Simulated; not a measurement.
# Molecular dynamics of H5N2

Input:

```yaml
crystal:
  periodic: [false, false, false]
  atoms:
    - { symbol: H, position_ang: [0.52971, -0.29034, 0.029034] }
    - { symbol: "N", position_ang: [0.436876, 0.027229, -1.193276] }
    - { symbol: "N", position_ang: [0.116478, -0.330335, 1.221451] }
    - { symbol: H, position_ang: [0.265842, 1.050877, -1.222859] }
    - { symbol: H, position_ang: [-0.459037, -0.374622, -1.531064] }
    - { symbol: H, position_ang: [-0.838171, -0.737312, 1.192668] }
    - { symbol: H, position_ang: [-0.0517, 0.654505, 1.504145] }
magnetization:
  spin_polarized: true
  initial_magnetization: 1
basis:
  gaussian: { orbitals: def2-SVP }
hamiltonian:
  xc: blyp
  dispersion: d4
md:
  timestep: 0.5
  n_steps: 200
  ensemble: nve
  temperature: 100.0
  initial_velocities: maxwell_boltzmann
  seed: 7644
```

Run as:

```bash
$ dft run input.yaml --threads 1 --pin off --max-ram 2048MiB --backend cpu --events-out ev --progress --plain --runs-dir out
```

It starts at the highest image of a converged band. Of that band: The profile has 3 maxima (images 2, 5, 8) with wells between them (images 4, 6): this band takes more than one step, which may be the mechanism or a detour left from its start path. A vibrational analysis at the climbing image gives one clearly imaginary mode, 1228i cm⁻¹: a first-order saddle point.

Output, in part (one step line in 7, the closing report, with atoms numbered from 0):

```
md step     0: t =     0.00 fs  T =   100.0 K  F+E_penalty+E_count = -3055.72678616 eV  E_kin = 0.064630 eV  conserved = -3055.66215616 eV  (28 SCF iters)
md step     7: t =     3.50 fs  T =    69.8 K  F+E_penalty+E_count = -3055.70696414 eV  E_kin = 0.045107 eV  conserved = -3055.66185748 eV  (32 SCF iters)
md step    14: t =     7.00 fs  T =    58.7 K  F+E_penalty+E_count = -3055.69967537 eV  E_kin = 0.037911 eV  conserved = -3055.66176418 eV  (33 SCF iters)
md step    21: t =    10.50 fs  T =   132.4 K  F+E_penalty+E_count = -3055.74762655 eV  E_kin = 0.085545 eV  conserved = -3055.66208107 eV  (32 SCF iters)
md step    28: t =    14.00 fs  T =   179.8 K  F+E_penalty+E_count = -3055.77837429 eV  E_kin = 0.116210 eV  conserved = -3055.66216425 eV  (30 SCF iters)
md step    35: t =    17.50 fs  T =   159.2 K  F+E_penalty+E_count = -3055.76452205 eV  E_kin = 0.102859 eV  conserved = -3055.66166335 eV  (27 SCF iters)
md step    42: t =    21.00 fs  T =   195.1 K  F+E_penalty+E_count = -3055.78803852 eV  E_kin = 0.126125 eV  conserved = -3055.66191394 eV  (31 SCF iters)
md step    49: t =    24.50 fs  T =   264.4 K  F+E_penalty+E_count = -3055.83347180 eV  E_kin = 0.170890 eV  conserved = -3055.66258219 eV  (32 SCF iters)
md step    56: t =    28.00 fs  T =   226.3 K  F+E_penalty+E_count = -3055.80808705 eV  E_kin = 0.146259 eV  conserved = -3055.66182843 eV  (32 SCF iters)
md step    63: t =    31.50 fs  T =   208.8 K  F+E_penalty+E_count = -3055.79667842 eV  E_kin = 0.134932 eV  conserved = -3055.66174640 eV  (32 SCF iters)
md step    70: t =    35.00 fs  T =   221.2 K  F+E_penalty+E_count = -3055.80543722 eV  E_kin = 0.142991 eV  conserved = -3055.66244607 eV  (31 SCF iters)
md step    77: t =    38.50 fs  T =   166.7 K  F+E_penalty+E_count = -3055.76968231 eV  E_kin = 0.107769 eV  conserved = -3055.66191347 eV  (31 SCF iters)
md step    84: t =    42.00 fs  T =   164.5 K  F+E_penalty+E_count = -3055.76795858 eV  E_kin = 0.106319 eV  conserved = -3055.66163977 eV  (32 SCF iters)
md step    91: t =    45.50 fs  T =   194.3 K  F+E_penalty+E_count = -3055.78789464 eV  E_kin = 0.125594 eV  conserved = -3055.66230083 eV  (32 SCF iters)
md step    98: t =    49.00 fs  T =   153.7 K  F+E_penalty+E_count = -3055.76155203 eV  E_kin = 0.099329 eV  conserved = -3055.66222282 eV  (32 SCF iters)
md step   105: t =    52.50 fs  T =    89.1 K  F+E_penalty+E_count = -3055.71918003 eV  E_kin = 0.057563 eV  conserved = -3055.66161707 eV  (31 SCF iters)
md step   112: t =    56.00 fs  T =    92.7 K  F+E_penalty+E_count = -3055.72173713 eV  E_kin = 0.059900 eV  conserved = -3055.66183726 eV  (32 SCF iters)
md step   119: t =    59.50 fs  T =   132.5 K  F+E_penalty+E_count = -3055.74801484 eV  E_kin = 0.085657 eV  conserved = -3055.66235814 eV  (31 SCF iters)
md step   126: t =    63.00 fs  T =   125.7 K  F+E_penalty+E_count = -3055.74349651 eV  E_kin = 0.081244 eV  conserved = -3055.66225279 eV  (32 SCF iters)
md step   133: t =    66.50 fs  T =    73.1 K  F+E_penalty+E_count = -3055.70913520 eV  E_kin = 0.047263 eV  conserved = -3055.66187191 eV  (39 SCF iters)
md step   140: t =    70.00 fs  T =    73.9 K  F+E_penalty+E_count = -3055.70989507 eV  E_kin = 0.047729 eV  conserved = -3055.66216577 eV  (32 SCF iters)
md step   147: t =    73.50 fs  T =    96.6 K  F+E_penalty+E_count = -3055.72477251 eV  E_kin = 0.062458 eV  conserved = -3055.66231433 eV  (32 SCF iters)
md step   154: t =    77.00 fs  T =    96.8 K  F+E_penalty+E_count = -3055.72454752 eV  E_kin = 0.062533 eV  conserved = -3055.66201405 eV  (32 SCF iters)
md step   161: t =    80.50 fs  T =    94.4 K  F+E_penalty+E_count = -3055.72300774 eV  E_kin = 0.061014 eV  conserved = -3055.66199420 eV  (32 SCF iters)
md step   168: t =    84.00 fs  T =    85.8 K  F+E_penalty+E_count = -3055.71755375 eV  E_kin = 0.055435 eV  conserved = -3055.66211872 eV  (31 SCF iters)
md step   175: t =    87.50 fs  T =    82.6 K  F+E_penalty+E_count = -3055.71549457 eV  E_kin = 0.053384 eV  conserved = -3055.66211079 eV  (31 SCF iters)
md step   182: t =    91.00 fs  T =   113.7 K  F+E_penalty+E_count = -3055.73541168 eV  E_kin = 0.073464 eV  conserved = -3055.66194753 eV  (30 SCF iters)
md step   189: t =    94.50 fs  T =   128.3 K  F+E_penalty+E_count = -3055.74473860 eV  E_kin = 0.082908 eV  conserved = -3055.66183097 eV  (32 SCF iters)
md step   196: t =    98.00 fs  T =   129.6 K  F+E_penalty+E_count = -3055.74582183 eV  E_kin = 0.083778 eV  conserved = -3055.66204359 eV  (30 SCF iters)
md step   200: t =   100.00 fs  T =   115.1 K  F+E_penalty+E_count = -3055.73632040 eV  E_kin = 0.074411 eV  conserved = -3055.66190952 eV  (41 SCF iters)
Total energy: -3055.73657952 eV, -112.2962480447 hartree
Atom 0 at     0.547667    -0.486377     0.599180 Å, force     0.591966    -0.001544    -0.439682 eV/Å
Atom 1 at     0.452047     0.079272    -1.480753 Å, force    -0.445661    -0.206912    -0.092765 eV/Å
Atom 2 at     0.098108    -0.377853     1.518054 Å, force    -1.303698     0.910707    -0.249009 eV/Å
Atom 3 at     0.279044     1.107037    -1.567218 Å, force     0.050578     0.078720     0.031827 eV/Å
Atom 4 at    -0.380550    -0.288824    -2.024983 Å, force     0.366648     0.089521     0.262345 eV/Å
Atom 5 at    -0.856275    -0.761454     1.287444 Å, force     0.470959     0.168560     0.417371 eV/Å
Atom 6 at    -0.098778     0.669850     1.550694 Å, force     0.269207    -1.039052     0.069913 eV/Å
Dipole moment:    -0.442389     0.303578    -0.378503 e Å
```

All steps were run. The conserved energy stayed within 0.1 meV per atom of its start (net change 0.035 meV per atom), so the integration is sound. A run of 0.1 ps of so small a system gives no equilibrium averages.

The step under study would form H1–N3 and break H1–N2. These pairs go: H1–N3 1.26 → 1.03 Å, H1–N2 1.27 → 2.16 Å. In the last frame they stand as after the step (other bonds may differ from the relaxed reactants and products). It ends as H2N + H3N. Pairs count as bonded within 1.25 times the sum of covalent radii (0.12 Å more for H–H).

Last frame:

```xyz
7
Properties=species:S:1:pos:R:3
H 0.548 -0.486 0.599
N 0.452 0.079 -1.481
N 0.098 -0.378 1.518
H 0.279 1.107 -1.567
H -0.381 -0.289 -2.025
H -0.856 -0.761 1.287
H -0.099 0.670 1.551
```

Time of the run: 5.1 min on 1 CPU thread of a shared host.
